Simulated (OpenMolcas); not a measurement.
# B2 (SMILES B#B): a chain of runs, part 2 of 2

OpenMolcas 26.06. Earlier steps stand in the parts before.

### 5 A structure relaxation at CASSCF(6,8)/ANO-L-VDZP (run 16)

step16.inp reads:

```
&gateway
 basisset
 B.ANO-L-VDZP....
 B1 0.000000 0.000000 0.000000 angstrom
 B2 0.000000 0.000000 1.405120 angstrom
 End of Basis
>>> COPY $CurrDir/step2.RasOrb $Project.RasOrb
>>> EXPORT MOLCAS_MAXITER=40
>>> Do While

&seward

&rasscf
 fileorb
 $Project.RasOrb
 spin
 3
 nactel
 6 0 0
 inactive
 2
 ras2
 8
 orblisting
 Nothing
 orbappear
 Compact

&slapaf
>>> EndDo
```

Run with:

```bash
$ export MOLCAS_MEM=1860
$ pymolcas step16.inp > step16.log
```

Log:

```text
--- Start Module: gateway ---

                                              &GATEWAY

                       available to each process: 1.9 GB of memory, 1 thread

++    Symmetry information:
      ---------------------

                    Character Table for C1

                             E
                    a        1  x, y, xy, Rz, z, xz, Ry, yz, Rx, I
--

++    Basis set information:
      ----------------------

      Basis set label: B.ANO-L...3S2P1D.

      Electronic valence basis set:
      ------------------
      Associated Effective Charge   5.000000 au
      Associated Actual Charge      5.000000 au
      Nuclear Model: Point charge

      Shell  nPrim  nBasis  Cartesian Spherical Contaminant
         s      14       3        X
         p       9       2        X
         d       4       1                 X
--

++    Molecular structure info:
      -------------------------

                    ************************************************
                    **** Cartesian Coordinates / bohr, angstrom ****
                    ************************************************

     Center  Label                x              y              z                     x              y              z
        1      B1               0.000000       0.000000       0.000000              0.000000       0.000000       0.000000
        2      B2               0.000000       0.000000       2.655292              0.000000       0.000000       1.405120
--

            Nuclear Potential Energy              9.41516046 au

--- Stop Module: gateway /rc=_RC_ALL_IS_WELL_ ---

>>> COPY step2.RasOrb step16.RasOrb

>>> EXPORT MOLCAS_MAXITER = 40

--- Start Module: seward ---

                                              &SEWARD

                       available to each process: 1.9 GB of memory, 1 thread

               SEWARD will generate:
                  Multipole Moment integrals up to order  2
                  Kinetic Energy integrals
                  Nuclear Attraction integrals (point charge)
                  One-Electron Hamiltonian integrals
                  Velocity integrals
                  Orbital angular momentum around (  0.0000   0.0000   1.3276 )
                  Velocity quadrupole around (  0.0000   0.0000   1.3276 )
                  Two-Electron Repulsion integrals

                   Integrals are discarded if absolute value <: 1.00E-14
                   Integral cutoff threshold is set to       <: 1.00E-16

            Nuclear Potential Energy              9.41516046 au

      Basis set specifications :
      Symmetry species         a
      Basis functions           28

--- Stop Module: seward /rc=_RC_ALL_IS_WELL_ ---

--- Start Module: rasscf ---

                                              &RASSCF

                       available to each process: 1.9 GB of memory, 1 thread

      Header of the ONEINT file:
      --------------------------

      OrdInt status: non-squared

      Cartesian coordinates in angstrom:
      -----------------------------------------------------
      No.  Label        X            Y            Z
      -----------------------------------------------------
       1   B1         0.00000000   0.00000000   0.00000000
       2   B2         0.00000000   0.00000000   1.40512000
      -----------------------------------------------------
      Nuclear repulsion energy =    9.41516046

++    Wave function specifications:
      -----------------------------

      Number of closed shell electrons           4
      Number of electrons in active shells       6
      Max number of holes in RAS1 space          0
      Max nr of electrons in RAS3 space          0
      Number of inactive orbitals                2
      Number of active orbitals                  8
      Number of secondary orbitals              18
      Spin quantum number                      1.0
      State symmetry                             1
--

++    Orbital specifications:
      -----------------------

      Symmetry species                           1
                                                 a
      Frozen orbitals                            0
      Inactive orbitals                          2
      Active orbitals                            8
      RAS1 orbitals                              0
      RAS2 orbitals                              8
      RAS3 orbitals                              0
      Secondary orbitals                        18
      Deleted orbitals                           0
      Number of basis functions                 28
--

++    CI expansion specifications:
      ----------------------------

      Number of CSFs                          1512
      Number of determinants                  1960
      Number of root(s) required                 1
      Root chosen for geometry opt.              1
      CI root used                               1

      highest root included in the CI            1
      max. size of the explicit Hamiltonian    200
--

++    Optimization specifications:
      ----------------------------

      RASSCF algorithm: Conventional
      Maximum number of macro iterations       200
      Maximum number of SX iterations          100
      Threshold for RASSCF energy            1.000E-08
      Threshold for max MO rotation          1.000E-01
      Threshold for max BLB element          1.000E-04
      Level shift parameter                  5.000E-01
      Make Quasi-Newton update
--

      The MO-coefficients are taken from the file:
      step16.RasOrb
      Title: RASSCF average (pseudo-natural) orbitals

      Total molecular charge    0.00

[... 4 lines left out ...]
                                         RASSCF iterations: Energy and convergence statistics
[... 9 lines left out ...]
      Convergence after 10 iterations
[... 7 lines left out ...]
      Note: transformation to natural orbitals
[... 2 lines left out ...]
      printout of CI-coefficients larger than  0.05 for root  1
      energy=     -49.183978
      conf/sym  11111111     Coeff  Weight
[... 6 lines left out ...]
      Natural orbitals and occupation numbers for root  1
[... 3 lines left out ...]
      *                                                    Final results                                                     *
[... 2 lines left out ...]
++    Final optimization conditions:
[... 3 lines left out ...]
      RASSCF energy for state  1                    -49.18397827
[... 9 lines left out ...]
      Final state energy(ies):
[... 2 lines left out ...]
::    RASSCF root number  1 Total energy:    -49.18397827
      Von Neumann Entropy (Root   1) =  2.01600
[... 28 lines left out ...]
      Dipole Moment (debye):
[... 60 lines left out ...]
      Natural orbitals for root   1 are written to the RASORB.1 file
      Spin density orbitals for root   1 are written to the SPDORB.1 file
[... 64 lines left out ...]
 Convergence test a la Schlegel.
 Convergence criterion on gradient/para.<=: 3.0E-04
 Convergence criterion on step/parameter<=: 3.0E-04
 Convergence criterion on energy change <=: 0.0E+00
[... 17 lines left out ...]
  force constant weighted redundant internal coordinates.
[... 16 lines left out ...]
Iter      Energy       Change     Norm      Max    Element    Max     Element     Final Energy Update Update   Index
[... 4 lines left out ...]
       +  Value      Threshold Converged? +  Value      Threshold Converged? +
[... 6 lines left out ...]
 Convergence not reached yet!
[... 63 lines left out ...]
Iter      Energy       Change     Norm      Max    Element    Max     Element     Final Energy Update Update   Index
[... 5 lines left out ...]
       +  Value      Threshold Converged? +  Value      Threshold Converged? +
[... 6 lines left out ...]
 Convergence not reached yet!
[... 48 lines left out ...]
Iter      Energy       Change     Norm      Max    Element    Max     Element     Final Energy Update Update   Index
[... 6 lines left out ...]
       +  Value      Threshold Converged? +  Value      Threshold Converged? +
[... 6 lines left out ...]
 Convergence not reached yet!
[... 48 lines left out ...]
Iter      Energy       Change     Norm      Max    Element    Max     Element     Final Energy Update Update   Index
[... 7 lines left out ...]
       +  Value      Threshold Converged? +  Value      Threshold Converged? +
[... 6 lines left out ...]
 Convergence not reached yet!
[... 48 lines left out ...]
Iter      Energy       Change     Norm      Max    Element    Max     Element     Final Energy Update Update   Index
[... 8 lines left out ...]
       +  Value      Threshold Converged? +  Value      Threshold Converged? +
[... 6 lines left out ...]
 Geometry is converged in   5 iterations to a Minimum Structure
[... 7 lines left out ...]
  Geometrical information of the final structure
[... 2 lines left out ...]
  NOTE: on convergence the final predicted structure will be printed here.
[... 3 lines left out ...]
 * Nuclear coordinates of the final structure / bohr     *
[... 6 lines left out ...]
 * Nuclear coordinates of the final structure / angstrom *
[... 62 lines left out ...]
      Nuclear repulsion energy =    8.07535526
[... 40 lines left out ...]
      highest root included in the CI            1
      max. size of the explicit Hamiltonian    200
--

++    Optimization specifications:
      ----------------------------

      RASSCF algorithm: Conventional
      Maximum number of macro iterations       200
      Maximum number of SX iterations          100
      Threshold for RASSCF energy            1.000E-08
      Threshold for max MO rotation          1.000E-01
      Threshold for max BLB element          1.000E-04
      Level shift parameter                  5.000E-01
      Make Quasi-Newton update
--
      Starting CI array(s) will be read from file

      File JOBOLD not found -- use JOBIPH.
      The MO-coefficients are taken from the file:
      JOBIPH
      Title:(No title given)

      Total molecular charge    0.00

      ************************************************************************************************************************
      *                                            Wave function control section                                             *
      ************************************************************************************************************************

                                         RASSCF iterations: Energy and convergence statistics
                                         ----------------------------------------------------

          iter iter root      energy       change     param      element    value   shift minimum  type update hh:mm:ss
 reading initial CI vectors from JOBIPH
 Nr of preliminary CI iterations:   1
        1   1    3    1   -49.21503124    0.00E+00   3.85E-06    1  26 1 -5.64E-06   0.30   0.00    SX    NO    0:00:00
        2   1    2    1   -49.21503124   -3.27E-11   1.38E-06    3  25 1  8.47E-07   0.30   0.00    SX    NO    0:00:00
        3   1    2    1   -49.21503124   -3.43E-12  -5.84E-07    3  17 1  3.28E-07   0.30   0.00    SX    NO    0:00:00
        4   1    2    1   -49.21503124   -4.69E-13  -3.10E-07    3  17 1  1.78E-07   0.30   0.00    SX    NO    0:00:00
      Convergence after  4 iterations
        5   1    2    1   -49.21503124   -1.85E-13  -3.10E-07    3  17 1  8.99E-08   0.30   0.00    SX    NO    0:00:00

      ************************************************************************************************************************
                                                      Wave function printout:
                       occupation of active orbitals, and spin coupling of open shells (u,d: Spin up or down)
      ************************************************************************************************************************

      Note: transformation to natural orbitals
      has been made, which may change the order of the CSFs.

      printout of CI-coefficients larger than  0.05 for root  1
      energy=     -49.215031
      conf/sym  11111111     Coeff  Weight
            20  220u0u00   0.88815 0.78881
            25  2udu00u0  -0.05560 0.00309
            26  2udu000u  -0.10071 0.01014
[... 10 lines of this table left out ...]
           691  ud0u020u   0.07031 0.00494

      Natural orbitals and occupation numbers for root  1
      sym 1:   1.961251   1.681134   0.284707   0.967050   0.019189   0.967050   0.059810   0.059810

      ************************************************************************************************************************
      *                                                    Final results                                                     *
      ************************************************************************************************************************

++    Final optimization conditions:
      ------------------------------

      Average CI energy                             -49.21503124
      RASSCF energy for state  1                    -49.21503124
      Super-CI energy                                -0.00000000
      RASSCF energy change                            0.00000000
      Max change in MO coefficients               5.361E-07
      Max non-diagonal density matrix element    -3.102E-07
      Maximum BLB matrix element                  8.988E-08
      (orbital pair   3,  17 in symmetry   1)
      Norm of electronic gradient            1.141E-07
--

      Final state energy(ies):
      ------------------------

::    RASSCF root number  1 Total energy:    -49.21503124
      Von Neumann Entropy (Root   1) =  2.01961

      Mulliken population analysis for root number:  1
      -----------------------------------------------

++    Molecular charges:
      ------------------

      Mulliken charges per centre
      ---------------------------

                B1      B2
      Total    5.0000  5.0000

      N-E      0.0000 -0.0000

      Total electronic charge=   10.000000

      Total            charge=   -0.000000
--

      Expectation values of various properties for root number:  1
      -----------------------------------------------------------

++    Molecular properties:
      ---------------------

      Charge (e):
                      =   -0.0000
      Dipole Moment (debye):
      Origin of the operator (angstrom)=    0.0000    0.0000    0.7026
                   X= -1.3591E-12               Y= -6.4956E-14               Z=  1.5464E-13           Total=  1.3694E-12
      Quadrupole Moment (debye*angstrom):
      Origin of the operator (angstrom)=    0.0000    0.0000    0.7026
                  XX= -1.3411E+01              XY= -2.1032E-13              XZ= -1.4764E-12              YY= -1.3411E+01
                  YZ= -2.4167E-13              ZZ= -1.1797E+01
      In traceless form (debye*angstrom)
                  XX= -8.0694E-01              XY= -3.1548E-13              XZ= -2.2146E-12              YY= -8.0694E-01
                  YZ= -3.6251E-13              ZZ=  1.6139E+00
--

      Mulliken spin population analysis for root number:  1
      ---------------------------------------------------

++    Molecular charges:
      ------------------

      Mulliken spin population per centre
      ---------------------------

                B1      B2
      Total    1.0000  1.0000

      Total electronic spin=    2.000000
--

      LoProp population analysis for root number:  1
      -----------------------------------------------

++    LoProp analysis:
      ----------------

++    Static properties:
      ------------------

      LoProp Charges per center

                   B1       B2
      Nuclear      5.0000   5.0000
      Electronic  -5.0000  -5.0000

      Total       -0.0000   0.0000
--

      Natural Bond Order analysis for root number:  1

++    Natural Bond Order analysis
      ---------------------------
      Based on LoProp computed density
      -------------------------------------------------------------------------------------
      Atom A       Atom B       Bond Order
      -------------------------------------------------------------------------------------
      NBO located      0.998 non-bonded electrons on atom B1
      NBO located      0.998 non-bonded electrons on atom B2
      The remaining    3.511 electrons are to be considered as diffuse
--

--

      Average orbitals are written to the RASORB file
      Natural orbitals for root   1 are written to the RASORB.1 file
      Spin density orbitals for root   1 are written to the SPDORB.1 file

--- Stop Module: last_energy /rc=_RC_ALL_IS_WELL_ ---
--- Module last_energy spent 1 second ---

>>> END DO

.##################.
.# Happy landing! #.
.##################.

    Timing: Wall=17.39 User=14.81 System=2.52
```

Run time: 18 s. Hardware: 1 thread of Arm Neoverse V1, shared host; peak memory 0.38 GiB.

The path in brief:

```csv
step,energy from the first frame kept (eV),largest force (eV/Å)
0,0.0000,8.7629
1,-0.7255,2.6288
2,-0.8256,0.9617
3,-0.8450,0.0252
4,-0.8450,0.0005
```

After the run. Bond lengths: B1–B2 1.638 Å.

### 6 All runs side by side

```csv
run,level,task,start basis,partner,energy (Eh),dipole moment (D) of the reference,wall time
1,UHF/ANO-L-MB,energy,–,base,-48.917375,0.00,2.1 s
2,"CASSCF(6,8)/ANO-L-VDZP (5 states averaged)",excited,ANO-L-MB,base,-49.180603,0.00,7.5 s
3,"CASPT2(6,8)/ANO-L-VDZP (ipea shift 0.25 Eh, pt2 variant XMS, 5 states averaged)",excited,–,base,-49.225949,0.00,7.8 s
4,"MC-PDFT[tBLYP](6,8)/ANO-L-VDZP (hybrid share 0.25, 5 states averaged)",excited,–,base,-49.316095,0.00,4.8 s
5,"CASPT2(6,8)/ANO-L-VDZP (ipea shift 0.25 Eh, pt2 variant MS, real shift 0.3 Eh, 5 states averaged)",excited,–,base,-49.224059,0.00,7.5 s
6,"CASPT2(6,8)/ANO-L-VDZP (ipea shift 0.25 Eh, pt2 variant SS, real shift 0.1 Eh, 5 states averaged)",excited,–,base,-49.227582,0.00,8.7 s
7,"CASPT2[IPEA 0](6,8)/ANO-L-VDZP (casscf solver NoQune, ipea shift 0 Eh, pt2 variant XMS, 5 states averaged)",excited,–,base,-49.230766,0.00,7.5 s
8,"MC-PDFT[tLSDA](6,8)/ANO-L-VDZP (hybrid share 0.25, 5 states averaged)",excited,–,base,-49.037174,–,4.8 s
9,"CASSCF(6,8)/ANO-L-VDZP (5 states averaged)",excited,–,base,-49.180603,0.00,4.2 s
10,"CASSCF(6,8)/ANO-L-VDZP (root 2, 5 states averaged)",optimise,–,base,-49.191666,–,32 s
11,"RASSCF(6,10)/ANO-L-VDZP (5 states averaged)",excited,–,base,-49.159305,0.00,24 s
12,"CASPT2[IPEA 0](6,8)/ANO-L-VDZP (ipea shift 0 Eh, pt2 variant SS, 5 states averaged)",excited,–,rattled,-49.225033,0.00,11 s
13,"CASSCF(6,8)/ANO-L-VDZP (root 2, 5 states averaged)",gradient,–,base,-49.123365,–,5.4 s
14,"PC-NEVPT2(6,8)/ANO-L-VDZP (pt2 variant QD-PC-NEVPT2, 5 states averaged)",excited,–,base,-49.222867,0.00,11 s
15,"CASPT2[IPEA 0.1](6,8)/ANO-L-VDZP (ipea shift 0.1 Eh, pt2 variant SS)",energy,–,B1–B2 2.81 Å,-49.189873,0.00,3.3 s
16,"CASSCF(6,8)/ANO-L-VDZP",optimise,–,base,-49.215031,0.00,18 s
```

### 7 Results

What follows sums up all 2 parts.

| quantity | value |
| --- | --- |
| run 16, CASSCF(6,8)/ANO-L-VDZP: total energy at the end | -49.21503 Eh |
| run 16, CASSCF(6,8)/ANO-L-VDZP: dipole moment (CASSCF density) | 0.00 D |
| run 16, CASSCF(6,8)/ANO-L-VDZP: bond length | 1.638 Å |

What this shows: In run 1 the basis is minimal, so the values are rough. All runs together took 2.6 min, the longest 32 s.
